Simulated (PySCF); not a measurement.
**HCl (hydrogen chloride): B2PLYP/6-31G**

What is the vertical singlet–triplet gap of HCl (hydrogen chloride) at B2PLYP/6-31G? Input form: a Python script.

Program for the calculation: PySCF 2.14.0.

12 further runs of the same task are left out: 3 that didn't finish, 9 set aside as unsound or not needed.

## Step 1: The molecule

HCl has 2 atoms, charge 0, and is taken as a singlet. As SMILES, `Cl`. The shape is that of a PBE0-D4/def2-TZVP optimisation.

Bond lengths: Cl1–H2 1.279 Å.

## Step 2: The energy at B2PLYP/6-31G

The input, geometry.xyz:

```xyz
2
ClH
Cl     0.546000    -0.178500     0.280800
H     -0.546000     0.178500    -0.280800
```

The input, job.py:

```python
# Cl
from pyscf import gto, dft, mp

mol = gto.M(
    atom='geometry.xyz',
    basis='6-31g',
    max_memory=1860,
    charge=0,
    verbose=3,
)

ks = dft.RKS(mol)
ks.xc = '0.53*HF + 0.47*B88, 0.73*LYP'
ks.grids.level = 5
ks.conv_tol = 1e-10
ks.kernel()
if not ks.converged:
    ks = ks.newton().run(ks.mo_coeff, ks.mo_occ)

pt = mp.MP2(ks, frozen=5).run()
e_final = ks.e_tot + 0.27 * pt.e_corr
print('PT2 part  %.8f' % (0.27 * pt.e_corr))
print('Final energy', e_final)
```

Launch:

```console
OMP_NUM_THREADS=1 python job.py
```

Output:

```text
converged SCF energy = -460.560938729604
E(RMP2) = -460.61975244025  E_corr = -0.0588137106468079
E(SCS-RMP2) = -460.622311116446  E_corr = -0.0613723868424969
PT2 part  -0.01587970
Final energy -460.5768184314783
```

It took 1.3 s on 1 thread of Arm Neoverse V1, shared host; peak memory 0.16 GiB.

## Step 3: The triplet, same level

The input, run.py:

```python
from pyscf import gto, dft, mp

system = gto.Mole()
system.atom = 'Cl 0.546000 -0.178500 0.280800; H -0.546000 0.178500 -0.280800'
system.verbose = 3
system.max_memory = 1860
system.basis = '6-31g'
system.spin = 2
system.build()

mf = dft.UKS(system)
mf.xc = '0.53*HF + 0.47*B88, 0.73*LYP'
mf.conv_tol = 1e-10
mf.grids.level = 5
mf.kernel()
if not mf.converged:
    mf = mf.newton().run(mf.mo_coeff, mf.mo_occ)

pt = mp.MP2(mf, frozen=5).run()
e_final = mf.e_tot + 0.27 * pt.e_corr
print('PT2 part  %.8f' % (0.27 * pt.e_corr))
print('E(%s) = %.9f' % ('B2PLYP', e_final))
```

Launch:

```console
OMP_NUM_THREADS=1 python run.py
```

Output:

```text
WARN: HOMO 0.0545351452404921 >= LUMO -0.406501637686676

WARN: HOMO -0.11576903134832 >= LUMO -0.245892702507676

WARN: HOMO -0.107263085693288 >= LUMO -0.211279921869432

WARN: HOMO -0.110015210010032 >= LUMO -0.210709683912419

WARN: HOMO -0.110535912776336 >= LUMO -0.210679653317177

WARN: HOMO -0.110500608827864 >= LUMO -0.210640851054437

WARN: HOMO -0.110507550669173 >= LUMO -0.210645729048233

WARN: HOMO -0.110506930432215 >= LUMO -0.210645760833911

WARN: HOMO -0.11050712094459 >= LUMO -0.210645746046291

converged SCF energy = -460.280572993302  <S^2> = 2.0008478  2S+1 = 3.0005651
E(UMP2) = -460.316062154615  E_corr = -0.0354891613130605
E(SCS-UMP2) = -460.316898817326  E_corr = -0.036325824024134
PT2 part  -0.00958207
E(B2PLYP) = -460.290155067
```

It took 2 s on 1 thread of Arm Neoverse V1, shared host; peak memory 0.17 GiB.

## Step 4: Summary of results

At B2PLYP/6-31G, 5 core orbitals frozen:

| quantity | value |
| --- | --- |
| singlet: total energy | -460.57682 Eh |
| singlet: dipole moment (SCF part) | 1.82 D |
| singlet: HOMO energy (SCF part's orbitals) | -10.74 eV |
| singlet: LUMO energy (SCF part's orbitals) | 1.97 eV |
| singlet: HOMO–LUMO gap (SCF part's orbitals) | 12.71 eV |
| triplet: total energy | -460.29016 Eh |
| triplet: dipole moment (SCF part) | 1.55 D |
| triplet: HOMO energy (SCF part's orbitals) (highest over α and β) | -3.01 eV |
| triplet: ⟨S²⟩ | 2.001 |
| vertical energy of the triplet above the singlet | 7.801 eV |

**Reading.** At this shape the triplet lies 7.80 eV (753 kJ/mol) above the singlet.
